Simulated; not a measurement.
in.yaml

```yaml
crystal:
  periodic: [false, false, false]
  atoms:
    - {symbol: Ti, position_ang: [0.000000, 0.000000, 0.000000]}
    - {symbol: N, position_ang: [0.000000, 0.000000, 1.505800]}
basis:
  gaussian: {orbitals: def2-SVP}
total_charge: 1
magnetization: {spin_polarized: false, initial_magnetization: 2}
correlation: {method: ccsdtq, electrons: outside_noble_gas}
```

```sh
$ dft run in.yaml --threads 2 --pin off --events-out ev --progress --plain --max-ram 24576MiB --backend cuda --devices 0, --max-vram 18GiB
```

Question: Roughly how long does this take on 2 threads of AMD EPYC 7R13 with a shared H100 80 GB, shared host, and how much host memory?

Answer: 47 s wall and 0.85 GiB.

```
859 factors; integrals over basis functions are off by at most 1.8e-7 eV
mean field evaluation 1: about -24537.0851 eV, gradient 7.1e1 eV
mean field evaluation 2: about -24537.2120 eV, gradient 7.1e1 eV
mean field evaluation 4: about -24551.3201 eV, gradient 1.1e1 eV
mean field evaluation 8: about -24551.8801 eV, gradient 1.0e0 eV
mean field evaluation 16: about -24551.9328 eV, gradient 2.4e-2 eV
mean field evaluation 32: about -24546.0488 eV, gradient 3.4e1 eV
mean field evaluation 64: about -24551.9327 eV, gradient 1.7e-3 eV
mean field evaluation 96: about -24549.3260 eV, gradient 5.6e-7 eV
mean field evaluation 128: about -24553.5132 eV, gradient 6.6e0 eV
mean field evaluation 160: about -24553.5747 eV, gradient 6.2e0 eV
...
mean field -24553.75890569 eV, -902.3339966485 hartree, gradient 3.0e-6 eV, S^2 2.000000; 19 other end points of the search recorded, 0 dependent functions left out
...
determinant -24553.75890569 eV, -902.3339966485 hartree, with singles and doubles -24560.11199649 eV, -902.5674684290 hartree
determinant -24553.24855936 eV, -902.3152417668 hartree, with singles and doubles -24559.39875381 eV, -902.5412572442 hartree
determinant -24553.24091229 eV, -902.3149607424 hartree, with singles and doubles -24559.39438495 eV, -902.5410966913 hartree
determinant -24551.93273537 eV, -902.2668861272 hartree, with singles and doubles -24558.74074510 eV, -902.5170758700 hartree
determinant -24551.55912295 eV, -902.2531561240 hartree, with singles and doubles -24557.81706548 eV, -902.4831312703 hartree
determinant -24551.40138871 eV, -902.2473594975 hartree, with singles and doubles -24557.95018862 eV, -902.4880234553 hartree
determinant -24551.24341941 eV, -902.2415542328 hartree, with singles and doubles -24557.34958068 eV, -902.4659515207 hartree
determinant -24550.75142628 eV, -902.2234738188 hartree, with singles and doubles -24556.85277180 eV, -902.4476941311 hartree
determinant -24549.32599735 eV, -902.1710902716 hartree, with singles and doubles -24554.19032569 eV, -902.3498510410 hartree
10 core orbitals not correlated: weight in the atoms' cores, before any rotation towards them, 0.978 or more for the frozen orbitals, at most 0.016 for the correlated occupied ones
reference -24553.75890569 eV, -902.3339966485 hartree; 5, 3 occupied and 30, 32 virtual orbitals, 859 factors
second order -6.41477797 eV of doubles, -0.09542126 eV of singles
...
cycle  20  -6.88283105 eV  change    3.8e-6 eV  update   3.1e-5
cycle  21  -6.88282408 eV  change    7.0e-6 eV  update   2.2e-5
cycle  22  -6.88281587 eV  change    8.2e-6 eV  update   1.2e-5
cycle  23  -6.88281048 eV  change    5.4e-6 eV  update   7.6e-6
cycle  24  -6.88281258 eV  change   -2.1e-6 eV  update   5.0e-6
cycle  25  -6.88280904 eV  change    3.5e-6 eV  update   2.7e-6
cycle  26  -6.88280599 eV  change    3.0e-6 eV  update   2.2e-6
cycle  27  -6.88280558 eV  change    4.1e-7 eV  update   1.3e-6
cycle  28  -6.88280552 eV  change    5.9e-8 eV  update   1.0e-6
cycle  29  -6.88280487 eV  change    6.5e-7 eV  update   7.4e-7
Total energy: -24560.64171056 eV, -902.5869350623 hartree
```
